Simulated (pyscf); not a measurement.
PySCF, gas phase, ωB97X-D3(BJ)/def2-SVP geometries.

Problem. Estimate the classical barrier height and the reaction energy of HO–C(F)(F)–SiH₃ + F–SiH₃ -> F–C(F)(SiH₃)–O–SiH₃ + HF at ωB97M-D3(BJ)/def2-TZVP. The step runs on the singlet surface, breaks H–O, F–Si and forms O–Si, F–H; take the separated reactants as zero.

Solution. ΔE‡ = 33.3 kcal/mol, ΔE = +12.4 kcal/mol. Zero-point energy shifts the barrier by -0.9 kcal/mol. It is a four-centre exchange, with an imaginary mode of 670i cm⁻¹. On the product side the descent ends in a complex (not fully relaxed), 5.3 kcal/mol under the separated species and 27.0 kcal/mol under the saddle at ωB97X-D3(BJ)/def2-TZVP. HO–C(F)(F)–SiH₃ lies 26.6 kcal/mol over its isomer F–CH(F)–O–SiH₃ (electronic energy, ωB97M-D3(BJ)). F–C(F)(SiH₃)–O–SiH₃ lies 79.3 kcal/mol over its isomer F–CH₂–SiH₂–O–SiH₂–F (electronic energy, ωB97M-D3(BJ)). This is the saddle that the search found; another between the same sides may lie lower.
